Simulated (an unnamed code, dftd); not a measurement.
Reaction: LiF (SMILES [Li][F]) → LiF+ (parent SMILES [Li][F], doublet) + e-
Each species at its own B3LYP-D3(BJ)/def2-TZVP minimum (unnamed code).

Quantity: adiabatic ionisation energy (0 K, harmonic B3LYP-D3(BJ) zero-point energies), in eV. Open shells are spin-unrestricted; no spin-orbit coupling. Cores are frozen in correlated methods. No relativity. CBS(X,Y): correlation extrapolated as X^-3, Hartree-Fock from the larger set. A bracket is a step between two methods taken in the basis named. Full CI freezes restricted core orbitals, also for open shells; the composite that ends in it estimates full CI at the basis-set limit.

Compared with CCSD(T)/CBS(def2-TZVPP,def2-QZVPP) + [CCSDT(Q) - CCSD(T)]/def2-QZVPP + [FCI - CCSDT(Q)]/def2-SVP (unnamed code): 11.01 eV.

Costs are rough ratios of core time, to one figure, on one kind of shared machine, summed over the single points of the molecules; atoms, geometries and frequencies are left out. The first row took roughly 3 core seconds; short runs hold start-up time.

```csv
level,program,cost relative to the first row
PBE0/def2-TZVPD,unnamed code,1
PBE-D3(BJ)/def2-TZVPD,unnamed code + dftd3,1
wB97M-V/def2-TZVPD,unnamed code,3
CCSD(T)/def2-QZVPP,unnamed code,20
"CCSD(T)/CBS(def2-TZVPP,def2-QZVPP) + [FCI - CCSD(T)]/def2-SVP",unnamed code,60
"CCSD(T)/CBS(def2-TZVPP,def2-QZVPP) + [CCSDTQ - CCSD(T)]/def2-SVP",unnamed code,70
"CCSD(T)/CBS(def2-TZVPP,def2-QZVPP) + [CCSDT(Q) - CCSD(T)]/def2-QZVPP",unnamed code,200
```

Q: Among the rows that cost no more than CCSD(T)/def2-QZVPP, which comes nearest?

A: wB97M-V/def2-TZVPD.
| level | difference (eV) |
|---|---|
| PBE0/def2-TZVPD | -0.10 |
| PBE-D3(BJ)/def2-TZVPD | 0.21 |
| wB97M-V/def2-TZVPD | -0.04 |
| CCSD(T)/def2-QZVPP | -0.12 |
| CCSD(T)/CBS(def2-TZVPP,def2-QZVPP) + [FCI - CCSD(T)]/def2-SVP | 0.01 |
| CCSD(T)/CBS(def2-TZVPP,def2-QZVPP) + [CCSDTQ - CCSD(T)]/def2-SVP | 0.01 |
| CCSD(T)/CBS(def2-TZVPP,def2-QZVPP) + [CCSDT(Q) - CCSD(T)]/def2-QZVPP | 0.00 |
